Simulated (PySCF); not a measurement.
# C₂F₂S: NMR shifts, electronic excitations and K edges in gas and solvents, part 2 of 2

PySCF 2.14.0. Atoms count from 0. The steps go on from the part before.

### Step 6. TDDFT and polarisability: CAM-B3LYP/def2-SVPD in acetone

The job: settings as JSON, then the geometry in Å.

```
{"job": {"kind": "uv", "xc": "CAM-B3LYP", "basis": "def2-SVPD", "solvent": "acetone", "nstates": 6, "ntriplets": 0}, "charge": 0, "multiplicity": 1}
F     -1.262232    -0.945455     0.572153
C     -0.497132     0.055034     0.198241
F     -1.074683     1.221458     0.374163
C      0.716459    -0.095810    -0.297947
S      2.151360    -0.268997    -0.884482
```

Level: TDDFT CAM-B3LYP/def2-SVPD, vertical, IEF-PCM acetone (non-equilibrium linear response), core orbitals frozen in the response.

Output:

```text
coarse grid: 5968 points
cycle   1  E = -673.4540806334  dE =  9.272e-01  |g| = 6.346e-01  |ddm| = 3.283e+00
cycle   2  E = -673.4116337895  dE =  4.245e-02  |g| = 8.181e-01  |ddm| = 1.226e+00
cycle   3  E = -673.5376342299  dE = -1.260e-01  |g| = 5.968e-02  |ddm| = 7.288e-01
cycle   4  E = -673.5382453046  dE = -6.111e-04  |g| = 3.502e-02  |ddm| = 1.180e-01
cycle   5  E = -673.5385440776  dE = -2.988e-04  |g| = 8.221e-03  |ddm| = 5.097e-02
cycle   6  E = -673.5385676223  dE = -2.354e-05  |g| = 1.699e-03  |ddm| = 1.778e-02
cycle   7  E = -673.5385695986  dE = -1.976e-06  |g| = 5.378e-04  |ddm| = 4.141e-03
final grid: 57376 points
cycle   8  E = -673.6120561906  dE = -1.279e-05  |g| = 3.027e-03  |ddm| = 3.715e-02
cycle   9  E = -673.6120553834  dE =  8.072e-07  |g| = 3.816e-03  |ddm| = 4.666e-03
cycle  10  E = -673.6120577451  dE = -2.362e-06  |g| = 1.894e-04  |ddm| = 2.557e-03
cycle  11  E = -673.6120577543  dE = -9.185e-09  |g| = 1.812e-04  |ddm| = 5.278e-04
cycle  12  E = -673.6120577633  dE = -8.988e-09  |g| = 2.287e-05  |ddm| = 2.167e-04
cycle  13  E = -673.6120577638  dE = -4.970e-10  |g| = 1.298e-05  |ddm| = 6.748e-05
converged SCF energy = -673.6120577638

Static polarisability (au): isotropic 64.361, principal 42.741 44.132 106.208

Singlet excitations
state   eV       nm        f      main configurations
  1   1.4058    881.9   0.00000   H->L 1.00
  2   5.0689    244.6   0.00000   H-2->L 0.99
  3   5.7504    215.6   0.00895   H->L+1 0.95
  4   5.8107    213.4   0.00001   H-1->L 0.61, H->L+2 0.34
  5   6.5991    187.9   0.02140   H->L+3 0.92
  6   6.8051    182.2   0.85449   H->L+2 0.57, H-1->L 0.22, H->L+6 0.17
```

It took 16 s on 1 thread of Intel Xeon at 2.50GHz, shared host; peak memory 0.5 GiB.

In short: HOMO -7.83 eV, LUMO -2.12 eV; lowest singlet 1.41 eV.

### Step 7. Ultraviolet spectrum: CAM-B3LYP/def2-SVPD in chloroform

The job: settings as JSON, then the geometry in Å.

```
{"job": {"kind": "uv", "xc": "CAM-B3LYP", "basis": "def2-SVPD", "solvent": "chloroform", "nstates": 6, "ntriplets": 0}, "charge": 0, "multiplicity": 1}
F     -1.262232    -0.945455     0.572153
C     -0.497132     0.055034     0.198241
F     -1.074683     1.221458     0.374163
C      0.716459    -0.095810    -0.297947
S      2.151360    -0.268997    -0.884482
```

Method: TDDFT CAM-B3LYP/def2-SVPD, vertical, IEF-PCM chloroform (non-equilibrium linear response), core orbitals frozen in the response.

Output:

```text
coarse grid: 5968 points
cycle   1  E = -673.4525485383  dE =  9.287e-01  |g| = 6.388e-01  |ddm| = 3.283e+00
cycle   2  E = -673.4037490361  dE =  4.880e-02  |g| = 8.366e-01  |ddm| = 1.241e+00
cycle   3  E = -673.5370422682  dE = -1.333e-01  |g| = 6.380e-02  |ddm| = 7.507e-01
cycle   4  E = -673.5377500619  dE = -7.078e-04  |g| = 3.815e-02  |ddm| = 1.288e-01
cycle   5  E = -673.5381115787  dE = -3.615e-04  |g| = 8.006e-03  |ddm| = 5.437e-02
cycle   6  E = -673.5381339578  dE = -2.238e-05  |g| = 1.609e-03  |ddm| = 1.765e-02
cycle   7  E = -673.5381358217  dE = -1.864e-06  |g| = 5.249e-04  |ddm| = 4.079e-03
final grid: 57376 points
cycle   8  E = -673.6116229343  dE = -1.278e-05  |g| = 2.816e-03  |ddm| = 3.735e-02
cycle   9  E = -673.6116220675  dE =  8.668e-07  |g| = 3.645e-03  |ddm| = 4.698e-03
cycle  10  E = -673.6116243467  dE = -2.279e-06  |g| = 1.926e-04  |ddm| = 2.693e-03
cycle  11  E = -673.6116243560  dE = -9.301e-09  |g| = 1.809e-04  |ddm| = 5.211e-04
cycle  12  E = -673.6116243647  dE = -8.718e-09  |g| = 2.305e-05  |ddm| = 2.076e-04
cycle  13  E = -673.6116243652  dE = -4.933e-10  |g| = 1.206e-05  |ddm| = 6.596e-05
converged SCF energy = -673.6116243652

Static polarisability (au): isotropic 59.885, principal 39.609 41.415 98.631

Singlet excitations
state   eV       nm        f      main configurations
  1   1.3866    894.2   0.00000   H->L 1.00
  2   5.0543    245.3   0.00000   H-2->L 0.99
  3   5.7456    215.8   0.00902   H->L+1 0.96
  4   5.8041    213.6   0.00000   H-1->L 0.61, H->L+2 0.34
  5   6.5802    188.4   0.02054   H->L+3 0.92
  6   6.7727    183.1   0.90360   H->L+2 0.58, H-1->L 0.23, H->L+6 0.16
```

Run time: 14 s. Hardware: 1 thread of Intel Xeon at 2.50GHz, shared host; peak memory 0.5 GiB.

In short: HOMO -7.86 eV, LUMO -2.16 eV; lowest singlet 1.39 eV.

### Step 8. K-edge absorption: BHandHLYP/def2-SVPD+aug-pcX-1

The job: settings as JSON, then the geometry in Å.

```
{"job": {"kind": "xas", "xc": "BHandHLYP", "basis": {"default": "aug-pcX-1", "H": "pcseg-1", "S": "def2-SVPD"}}, "charge": 0, "multiplicity": 1}
F     -1.262232    -0.945455     0.572153
C     -0.497132     0.055034     0.198241
F     -1.074683     1.221458     0.374163
C      0.716459    -0.095810    -0.297947
S      2.151360    -0.268997    -0.884482
```

With the program's defaults for keys left out, this is: core-valence-separated TDA BHandHLYP/aug-pcX-1 H:pcseg-1 S:def2-SVPD, K edges, non-relativistic, gas phase.

Output:

```text
coarse grid: 5968 points
cycle   1  E = -673.5968453464  dE =  9.573e-01  |g| = 6.535e-01  |ddm| = 3.149e+00
cycle   2  E = -673.5420029743  dE =  5.484e-02  |g| = 8.417e-01  |ddm| = 1.119e+00
cycle   3  E = -673.6770899659  dE = -1.351e-01  |g| = 9.953e-02  |ddm| = 7.707e-01
cycle   4  E = -673.6792299022  dE = -2.140e-03  |g| = 5.572e-02  |ddm| = 1.710e-01
cycle   5  E = -673.6800242125  dE = -7.943e-04  |g| = 7.440e-03  |ddm| = 6.229e-02
cycle   6  E = -673.6800402740  dE = -1.606e-05  |g| = 2.665e-03  |ddm| = 1.349e-02
cycle   7  E = -673.6800423516  dE = -2.078e-06  |g| = 1.167e-03  |ddm| = 3.427e-03
final grid: 57376 points
cycle   8  E = -673.7154728531  dE = -5.768e-05  |g| = 2.449e-03  |ddm| = 1.728e-02
cycle   9  E = -673.7154723958  dE =  4.573e-07  |g| = 2.352e-03  |ddm| = 3.676e-03
cycle  10  E = -673.7154735651  dE = -1.169e-06  |g| = 5.896e-04  |ddm| = 2.810e-03
cycle  11  E = -673.7154736530  dE = -8.792e-08  |g| = 2.428e-04  |ddm| = 8.043e-04
cycle  12  E = -673.7154736666  dE = -1.357e-08  |g| = 2.868e-05  |ddm| = 2.149e-04
cycle  13  E = -673.7154736673  dE = -7.519e-10  |g| = 1.431e-05  |ddm| = 1.026e-04
converged SCF energy = -673.7154736673

C K edge
   eV          f      from atoms
  281.404   0.06946   C3
  285.571   0.06191   C3
  286.686   0.01587   C1
  287.738   0.07538   C1
  288.646   0.00298   C3
  288.890   0.00408   C3
  289.970   0.01217   C3
  290.150   0.00435   C3
  290.300   0.00141   C3
  290.483   0.02004   C1
  291.105   0.00040   C3
  291.557   0.00084   C3

F K edge
   eV          f      from atoms
  684.481   0.01504   F0
  684.484   0.01420   F2
  687.387   0.00596   F0
  687.390   0.01564   F2
  687.515   0.01189   F0
  687.521   0.00695   F2
  688.824   0.02621   F0
  688.834   0.01855   F2
  689.468   0.00390   F0
  689.472   0.00527   F2
  689.663   0.00130   F0
  689.668   0.00215   F2
```

It took 12 s on 1 thread of Intel Xeon at 2.50GHz, shared host; peak memory 0.61 GiB.

### Step 9. Side by side: NMR shifts

Shifts (ppm), means over like atoms, with basis size and wall time:

```csv
run,C3,C1,F0,S4,functions,time
PBE0/pcSseg-1 in acetone,441.1,259.1,-164.9,1523,92,14 s
PBE0/pcSseg-1 in chloroform,443.9,259.9,-166.1,1546,92,7.2 s
```

The continuum's effect on the ground state:

```csv
solvent,ε,polarisation energy (Eh),μ (D)
chloroform,4.71,-0.0012,0.62
acetone,20.49,-0.0016,0.63
```

### Step 10. Comparing the runs: electronic excitations

Excitations and ground-state properties, with basis size and wall time:

```csv
run,lowest singlet (eV),brightest (eV),f,gap (eV),α (Å³),μ (D),functions,time
CAM-B3LYP/def2-SVPD,1.35,7.04,0.624,5.65,7.15,0.80,113,22 s
CAM-B3LYP/def2-SVPD in acetone,1.41,6.81,0.854,5.72,9.54,0.96,113,16 s
CAM-B3LYP/def2-SVPD in chloroform,1.39,6.77,0.904,5.70,8.87,0.93,113,14 s
```

The continuum's effect on the ground state:

```csv
solvent,ε,polarisation energy (Eh),μ (D)
chloroform,4.71,-0.0013,0.93
acetone,20.49,-0.0018,0.96
```

### Step 11. What came out

The summary covers parts 1 to 2.

```
                                                                          quantity                                                  value
                                                                       point group                                                    C2v
                                              rotational constants (main isotopes)                                  11.15, 2.12, 1.78 GHz
                                   13C shifts against TMS (PBE0/pcSseg-1, acetone)                                       441.1, 259.1 ppm
19F shifts against CFCl3 (PBE0/pcSseg-1, acetone, means over atoms taken as alike)                                             -164.9 ppm
                                   33S shifts against CS2 (PBE0/pcSseg-1, acetone)                                               1523 ppm
                                              lowest singlet (CAM-B3LYP/def2-SVPD)                            1.35 eV (918 nm), f = 0.000
                                          brightest single state of those computed                            state 6, 7.04 eV, f = 0.624
        potential on the surface of density 0.002 e/bohr³, 1st and 99th percentile                                     -0.33 V and 0.96 V
                                                                          C K edge  first line 281.40 eV, strongest 287.74 eV (f = 0.075)
                                                                          F K edge  first line 684.48 eV, strongest 688.82 eV (f = 0.026)
                                                          range of the shift of S4                                       1523 to 1546 ppm
                                                       range of the lowest singlet                                        1.35 to 1.41 eV
```

**Reading.** The start of the PBE0/def2-SVP relaxation was shaken at random by about 0.01 Å, so part of the energy gained, and of the first lengths quoted, undoes that. At PBE0/pcSseg-1: The largest span, 4365 ppm, is at S4, where the paramagnetic term is -2083 ppm. The first singlet state (HOMO→LUMO 1.00) lies at 1.35 eV and is dark; of the 6 states computed, the strongest absorption comes from state 6 at 7.04 eV (the last computed, so partners may be missing). By nearest atom (CAM-B3LYP/def2-SVPD), the HOMO sits on S4 48 %; C1 25 % and the LUMO on S4 46 %; C3 40 %. At the C edge the strongest single line lifts a 1s electron of C1 into LUMO+3 (weight 0.76), 6.3 eV above the first line. Absolute edge energies from this method are off by several eV; spacings are better. Across the 2 runs the shift of S4 moves most, between 1523 (PBE0/pcSseg-1 in acetone) and 1546 ppm (PBE0/pcSseg-1 in chloroform). Each shift counts from a reference computed in the same medium, and that reference moves with the solvent too, so shifts and shieldings show the solvent's effect differently. The lowest singlet runs from 1.35 eV (CAM-B3LYP/def2-SVPD) to 1.41 eV (CAM-B3LYP/def2-SVPD in acetone), while the orbital gap spans 5.65 to 5.72 eV. The lowest state need not be the same one in every run.
